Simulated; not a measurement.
A run for the program: U-CCSD(T)/cc-pV(D+d)Z on SiH, 2S+1 = 2, a point of a bond scan (R = 1.377 Å). Files ending in .json are basis or fitting sets from the Basis Set Exchange.

Input:
```yaml
crystal:
  periodic: [false, false, false]
  atoms:
    - {symbol: Si, position_ang: [-0.00000000, -0.00000000, -0.10197149]}
    - {symbol: H, position_ang: [0.00000000, 0.00000000, 1.27464362]}
basis:
  gaussian:
    orbitals: cc-pV_D+d_Z.json
magnetization: {spin_polarized: true, initial_magnetization: 1}
correlation: {method: ccsd_t, electrons: outside_noble_gas}
scf: {omitted_lower_state_checks: [cluster_reference]}
```

Q: Predict the final total energy.

A: -289.5145 hartree (reference determinant -289.4235, T1 diagnostic 0.040).
